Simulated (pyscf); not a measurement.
**Routes from F–GeH₃ + HF**

The steps listed break two or three bonds and form two. Each was searched with GFN2-xTB (tblite) first. PySCF, gas phase, ωB97X-D3(BJ)/def2-SVP geometries. Correlated levels are frozen-core, on RHF or UHF. ΔMP2 is the change of the MP2 total energy from the triple- to the quadruple-zeta basis. Energies: CCSD(T)/def2-TZVPP + ΔMP2(QZVPP), kJ/mol, from the separated reactants, singlet surface; ΔG‡ with ideal gas, 1 atm, RRHO with modes under 100 cm⁻¹ raised to 100, one conformer, R ln 2 for chiral ones without a mode under 150 cm⁻¹.

| products | type | ΔE‡ | ΔE | ΔG‡ 298 K | ΔG‡ 900 K | ν‡ (cm⁻¹) |
|---|---|---|---|---|---|---|
| F–GeH₃ + HF | four-centre exchange | 86.3 | 0.0 | 122.4 | 202.9 | 511i |
| GeH₂ [singlet] + HF + HF | multi-bond step | 180.5 | +220.6 | – | – | 1252i |

A dash marks a saddle that lies under its separated products in energy (ΔE‡ below ΔE). The products' escape may then limit the rate as well, so no ΔG‡ is given. Row 1: On the reactant side the descent ends in a complex, 29.2 kJ/mol under the separated species and 102.8 kJ/mol under the saddle at ωB97X-D3(BJ)/def2-TZVP. On the product side the descent ends in a complex, 29.2 kJ/mol under the separated species and 102.8 kJ/mol under the saddle at ωB97X-D3(BJ)/def2-TZVP. Row 2: On the reactant side the descent ends in a complex (not fully relaxed), 29.2 kJ/mol under the separated species and 199.7 kJ/mol under the saddle at ωB97X-D3(BJ)/def2-TZVP. On the product side the descent ends in an adduct with a F–Ge contact, 86.0 kJ/mol under the separated species and 18.5 kJ/mol under the saddle at ωB97X-D3(BJ)/def2-TZVP. 

Plain bond fissions and candidates not yet searched are not listed, and one of them may be faster. Each barrier is that of the saddle found; lower ones may exist. The CCSD(T) − MP2 part came from the unnamed code, without density fitting, on the same reference. The frozen core leaves the outer d or s,p core shells of the metals and heavy elements correlated in the MP2 and CC values, and def2-TZVPP describes them poorly, which can shift differences by a few kcal/mol. Elements up to Kr have no core potential and no relativistic terms here.
